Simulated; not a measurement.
in.yaml

```yaml
crystal:
  periodic: [false, false, false]
  atoms:
    - {symbol: Si, position_ang: [0.000000, -0.101589, 0.514766]}
    - {symbol: O, position_ang: [0.000000, 0.107669, -0.993765]}
    - {symbol: H, position_ang: [0.000000, 1.121646, 1.430812]}
basis:
  gaussian: {orbitals: 6-31G}
total_charge: 1
magnetization: {spin_polarized: false, initial_magnetization: 2}
correlation: {active_space: {window: {electrons: 2, orbitals: 7}, fixed_orbitals: true}}
```

```sh
$ dft run in.yaml --threads 1 --pin off --events-out ev --progress --plain --max-ram 2393MiB
```

Output:

```
248 factors; integrals over basis functions are off by at most 2.1e-4 eV
mean field evaluation 1: about -9883.7103 eV, gradient 7.1e1 eV
mean field evaluation 2: about -9883.7232 eV, gradient 7.1e1 eV
mean field evaluation 4: about -9898.2928 eV, gradient 1.3e1 eV
mean field evaluation 8: about -9901.1093 eV, gradient 1.8e0 eV
mean field evaluation 16: about -9901.2901 eV, gradient 3.1e-4 eV
mean field evaluation 32: about -9900.8477 eV, gradient 1.2e-1 eV
mean field evaluation 64: about -9900.8486 eV, gradient 9.5e-2 eV
mean field evaluation 96: about -9897.8159 eV, gradient 9.5e0 eV
mean field -9901.29013982 eV, -363.8657013028 hartree, gradient 2.7e-6 eV, S^2 2.000000; 10 other end points of the search recorded, 0 dependent functions left out
reference -9901.29013982 eV, -363.8657013028 hartree; 12, 10 occupied and 12, 14 virtual orbitals, 248 factors
state -9901.29279859 eV, -363.8657990109 hartree
Total energy: -9901.29279859 eV, -363.8657990109 hartree
```

Ran on 1 thread of Intel Xeon 6975P-C, shared host: 0.27 s wall, 0.15 GiB peak host memory.
